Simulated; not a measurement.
The input, for the program:

```yaml
crystal:
  periodic: [false, false, false]
  atoms:
    - {symbol: Ga, position_ang: [0.065714, -0.351895, 1.360006]}
    - {symbol: P, position_ang: [-0.099160, 1.544530, 0.007983]}
    - {symbol: Ga, position_ang: [-0.022539, -0.375945, -1.363813]}
    - {symbol: H, position_ang: [0.060569, 2.884375, 0.018017]}
basis:
  gaussian: {orbitals: cc-pVDZ}
magnetization: {spin_polarized: false, initial_magnetization: 2}
correlation: {method: ccsd, electrons: outside_noble_gas}
accuracy: high
```

```sh
$ dft run in.yaml --threads 1 --pin off --events-out ev --progress --plain --max-ram 2393MiB
```

The program prints:

```
1639 factors; integrals over basis functions are off by at most 4.4e-9 eV
mean field evaluation 1: about -113952.4291 eV, gradient 1.1e1 eV
mean field evaluation 2: about -113952.4415 eV, gradient 1.1e1 eV
mean field evaluation 4: about -113953.2479 eV, gradient 1.7e0 eV
mean field evaluation 8: about -113953.2812 eV, gradient 2.5e-2 eV
mean field evaluation 16: about -113952.4295 eV, gradient 1.1e1 eV
mean field evaluation 32: about -113953.2156 eV, gradient 8.1e-1 eV
mean field evaluation 64: about -113952.6424 eV, gradient 3.9e-2 eV
mean field evaluation 96: about -113951.5590 eV, gradient 9.0e-1 eV
mean field evaluation 128: about -113951.4779 eV, gradient 2.9e-2 eV
mean field evaluation 160: about -113951.4387 eV, gradient 4.0e-2 eV
mean field -113953.28122574 eV, -4187.7058447376 hartree, gradient 4.1e-8 eV, S^2 2.000000; 12 other end points of the search recorded, 0 dependent functions left out
...
determinant -113953.28122574 eV, -4187.7058447376 hartree, with singles and doubles -113960.10330198 eV, -4187.9565514152 hartree
determinant -113952.64205174 eV, -4187.6823555265 hartree, with singles and doubles -113959.17507447 eV, -4187.9224396837 hartree
determinant -113951.47901614 eV, -4187.6396147566 hartree, with singles and doubles -113958.43459606 eV, -4187.8952276038 hartree
determinant -113951.43836351 eV, -4187.6381208000 hartree, with singles and doubles -113958.04513152 eV, -4187.8809150462 hartree
determinant -113950.77010396 eV, -4187.6135627145 hartree, with singles and doubles -113957.53666851 eV, -4187.8622293752 hartree
33 core orbitals not correlated: weight in the atoms' cores, before any rotation towards them, 0.997 or more for the frozen orbitals, at most 0.003 for the correlated occupied ones
reference -113953.28122574 eV, -4187.7058447376 hartree; 7, 5 occupied and 37, 39 virtual orbitals, 1639 factors
second order -5.89977148 eV of doubles, -0.12561640 eV of singles
...
cycle  18  -6.82160339 eV  change   -1.3e-8 eV  update   5.9e-8
cycle  19  -6.82160338 eV  change    1.1e-8 eV  update   4.3e-8
cycle  20  -6.82160338 eV  change   -4.8e-9 eV  update   3.3e-8
cycle  21  -6.82160339 eV  change   -7.9e-9 eV  update   1.4e-7
cycle  22  -6.82160341 eV  change   -1.5e-8 eV  update   4.7e-8
cycle  23  -6.82160340 eV  change    4.3e-9 eV  update   1.7e-8
cycle  24  -6.82160341 eV  change   -5.1e-9 eV  update   8.2e-9
cycle  25  -6.82160340 eV  change    1.3e-9 eV  update   4.4e-9
cycle  26  -6.82160340 eV  change   2.2e-10 eV  update   2.5e-9
cycle  27  -6.82160340 eV  change   5.0e-10 eV  update   1.3e-9
Total energy: -113960.10282914 eV, -4187.9565340389 hartree
```

Ran on 1 thread of Intel Xeon 6975P-C, shared host: 52 s wall, 0.36 GiB peak host memory.
